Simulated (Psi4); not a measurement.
# C3H4F2 (SMILES F/C=C\CF): wB97X-V/6-31G(d) (spherical functions)

What is the energy change on altering one bond length of C3H4F2 at wB97X-V/6-31G* (spherical functions)? 

The results are computed with Psi4 1.11.

1 further run of the same task is left out (set aside as unsound or not needed).

## (1) Starting point

C3H4F2 has 9 atoms, charge 0, and is taken as a singlet. SMILES: `F/C=C\CF`. Geometry: relaxed at PBE0-D4/def2-TZVP. This is one conformer, not always the lowest.

Bond lengths: F1–C2 1.336 Å, C2–C3 1.320 Å, C3–C4 1.485 Å, C4–F5 1.387 Å, C2–H6 1.084 Å, C3–H7 1.084 Å, C4–H8 1.095 Å, C4–H9 1.091 Å. Some angles: F1–C2–C3 122.6°, C2–C3–C4 124.9°, C3–C4–F5 109.9°, F1–C2–H6 112.2°, C3–C2–H6 125.2°, C2–C3–H7 117.2°, C4–C3–H7 117.9°, C3–C4–H8 111.0°, C3–C4–H9 111.5°, F5–C4–H8 107.0°.

## (2) A single-point energy at wB97X-V/6-31G(d) (spherical functions)

The input, job.py:

```python
import psi4

psi4.set_memory('2200 MB')
psi4.set_num_threads(1)
psi4.core.set_output_file('run.log', False)

molecule = psi4.geometry("""
0 1
F     -1.771300     0.696200    -0.764200
C     -0.756800    -0.083800    -1.148800
C      0.269900    -0.355400    -0.364300
C      0.439500     0.155200     1.019400
F      1.656600     0.811400     1.133700
H     -0.888900    -0.458700    -2.156900
H      1.042400    -1.001300    -0.765600
H      0.449800    -0.666700     1.742700
H     -0.352600     0.856800     1.286900
units angstrom
symmetry c1
no_reorient
no_com
""")

psi4.set_options({
    'puream': True,
    'e_convergence': 1e-09,
    'd_convergence': 1e-08,
    'scf_type': 'pk',
    'dft_radial_points': 99,
    'dft_spherical_points': 590,
})

e = psi4.energy('wb97x-v/6-31G*')
print(f'total energy {e:.8f} hartree = {e * 27.211386:.5f} eV')
for k, v in sorted(psi4.core.scalar_variables().items()):
    print(f'{k:45s} {v:18.10f}')
```

The run is started by

```bash
$ python job.py
```

run.log:

```text
[...]
  Running in c1 symmetry.
[...]
  Nuclear repulsion =  168.442552110584870
[...]
  Multiplicity = 1
[...]
  Nalpha       = 20
  Nbeta        = 20
[...]
    Number of basis functions: 78
[...]
   @RKS iter   1:  -316.17520605591324   -6.39732e-01   5.25398e-03 ADIIS/DIIS
[...]
   @RKS iter  12:  -316.25487876736264   -5.51381e-12   7.06454e-09 DIIS
[...]
    Orbital Energies [Eh]
    ---------------------
    Doubly Occupied:
       1A    -24.785361     2A    -24.736556     3A    -10.369782
       4A    -10.352236     5A    -10.285713     6A     -1.356164
       7A     -1.300861     8A     -0.933760     9A     -0.820016
      10A     -0.711802    11A     -0.653836    12A     -0.621358
      13A     -0.597227    14A     -0.573621    15A     -0.572282
      16A     -0.529471    17A     -0.491266    18A     -0.439316
      19A     -0.438283    20A     -0.363123
[...]
  @RKS Final Energy:  -316.25487876736264
   => Energetics <=
    Nuclear Repulsion Energy =            168.4425521105848702
    One-Electron Energy =                -769.2811286192700209
    Two-Electron Energy =                 311.7169658283514764
    DFT Exchange-Correlation Energy =     -27.2947826663135480
    Empirical Dispersion Energy =           0.0000000000000000
    VV10 Nonlocal Energy =                  0.1615145792845791
    Total Energy =                       -316.2548787673626407
[...]
 Multipole Moments:
 ------------------------------------------------------------------------------------
     Multipole            Electronic (a.u.)      Nuclear  (a.u.)        Total (a.u.)
 ------------------------------------------------------------------------------------
 L = 1.  Multiply by 2.5417464519 to convert [e a0] to [Debye]
 Dipole X            :          1.7381854           -2.0144480           -0.2762627
 Dipole Y            :        -20.6289785           20.0207034           -0.6082751
 Dipole Z            :         -1.1915752            0.8889272           -0.3026480
 Magnitude           :                                                    0.7334272
[...]
```

On the terminal:

```text
total energy -316.25487877 hartree = -8605.73358 eV
CURRENT ENERGY                                   -316.2548787674
CURRENT REFERENCE ENERGY                         -316.2548787674
DD SOLVATION ENERGY                                 0.0000000000
DFT FUNCTIONAL TOTAL ENERGY                      -316.2548787674
DFT TOTAL ENERGY                                 -316.2548787674
DFT VV10 ENERGY                                     0.1615145793
DFT XC ENERGY                                     -27.2947826663
GRID ELECTRONS ALPHA                               20.0000000124
GRID ELECTRONS BETA                                20.0000000124
GRID ELECTRONS TOTAL                               40.0000000248
NUCLEAR REPULSION ENERGY                          168.4425521106
ONE-ELECTRON ENERGY                              -769.2811286193
PCM POLARIZATION ENERGY                             0.0000000000
PE ENERGY                                           0.0000000000
SCF ITERATION ENERGY                             -316.2548787674
SCF ITERATIONS                                     12.0000000000
SCF TOTAL ENERGY                                 -316.2548787674
TWO-ELECTRON ENERGY                               311.7169658284
XC GRID RADIAL POINTS                              99.0000000000
XC GRID SPHERICAL POINTS                          590.0000000000
XC GRID TOTAL POINTS                           494917.0000000000
```

Run time: 2.7 min. Hardware: 1 thread of AMD EPYC 7R43 (Zen 3), shared host; peak memory 1.3 GiB.

## (3) The distorted shape at the same level

The input, input.inp:

```
memory 2200 mb

molecule {
  0 1
  F
  C 1 2.4052
  C 2 1.320348 1 122.6449
  C 3 1.484622 2 124.87974 1 -0.0839
  F 4 1.387442 3 109.85592 2 -124.72774
  H 2 1.083636 3 125.19573 4 -179.58305
  H 3 1.083967 2 117.17873 6 0.30447
  H 4 1.094892 5 106.9992 3 120.60351
  H 4 1.091431 8 109.11501 5 -116.85365
  symmetry c1
}

set {
  basis                6-31G*
  puream               true
  e_convergence        1e-09
  d_convergence        1e-08
  scf_type             pk
  dft_radial_points    99
  dft_spherical_points 590
}

energy("wb97x-v")
print_variables()
```

The run is started by

```bash
$ psi4 -i input.inp -o input.out -n 1
```

input.out:

```text
[...]
  Running in c1 symmetry.
[...]
  Nuclear repulsion =  150.372789130689341
[...]
  Multiplicity = 1
[...]
  Nalpha       = 20
  Nbeta        = 20
[...]
    Number of basis functions: 78
[...]
   @RKS iter   1:  -315.86878787635885   -9.82381e-01   8.11663e-03 ADIIS/DIIS
[...]
   @RKS iter  16:  -316.06991720470631   -1.36424e-12   4.63658e-09 DIIS
[...]
    Orbital Energies [Eh]
    ---------------------
    Doubly Occupied:
       1A    -24.762532     2A    -24.674844     3A    -10.421440
       4A    -10.380440     5A    -10.351274     6A     -1.326296
       7A     -1.142520     8A     -0.982993     9A     -0.850651
      10A     -0.720544    11A     -0.658217    12A     -0.619894
      13A     -0.597594    14A     -0.581088    15A     -0.476236
      16A     -0.467425    17A     -0.433154    18A     -0.406202
      19A     -0.401139    20A     -0.398292
[...]
  @RKS Final Energy:  -316.06991720470631
   => Energetics <=
    Nuclear Repulsion Energy =            150.3727891306893412
    One-Electron Energy =                -733.4252569074501480
    Two-Electron Energy =                 293.9600437499257168
    DFT Exchange-Correlation Energy =     -27.1408863201845314
    Empirical Dispersion Energy =           0.0000000000000000
    VV10 Nonlocal Energy =                  0.1633931423132442
    Total Energy =                       -316.0699172047063144
[...]
 Multipole Moments:
 ------------------------------------------------------------------------------------
     Multipole            Electronic (a.u.)      Nuclear  (a.u.)        Total (a.u.)
 ------------------------------------------------------------------------------------
 L = 1.  Multiply by 2.5417464519 to convert [e a0] to [Debye]
 Dipole X            :         -1.7495267            2.2604608            0.5109341
 Dipole Y            :         -0.4379747            0.4833086            0.0453339
 Dipole Z            :         -1.9367914            3.7378509            1.8010596
 Magnitude           :                                                    1.8726784
[...]
```

Run time: 4.4 min. Hardware: 1 thread of AMD EPYC 7R43 (Zen 3), shared host; peak memory 1.3 GiB.

## (4) What came out

At wB97X-V/6-31G* (spherical functions):

| quantity | value |
| --- | --- |
| first shape: total energy | -316.25488 Eh |
| first shape: dipole moment | 1.86 D |
| first shape: HOMO energy | -9.88 eV |
| first shape: LUMO energy | 2.79 eV |
| first shape: HOMO–LUMO gap | 12.67 eV |
| distorted shape: total energy | -316.06992 Eh |
| distorted shape: dipole moment | 4.76 D |
| distorted shape: HOMO energy | -10.84 eV |
| distorted shape: LUMO energy | -2.07 eV |
| distorted shape: HOMO–LUMO gap | 8.77 eV |
| energy change with the F1–C2 bond stretched from 1.336 to 2.405 Å | 5.033 eV |

What this shows: With the F1–C2 bond stretched from 1.336 to 2.405 Å the energy rises by 5.03 eV (116 kcal/mol). The first shape isn't relaxed at this level, so the change isn't measured from a minimum. A restricted reference can't describe the breaking bond well at this length.
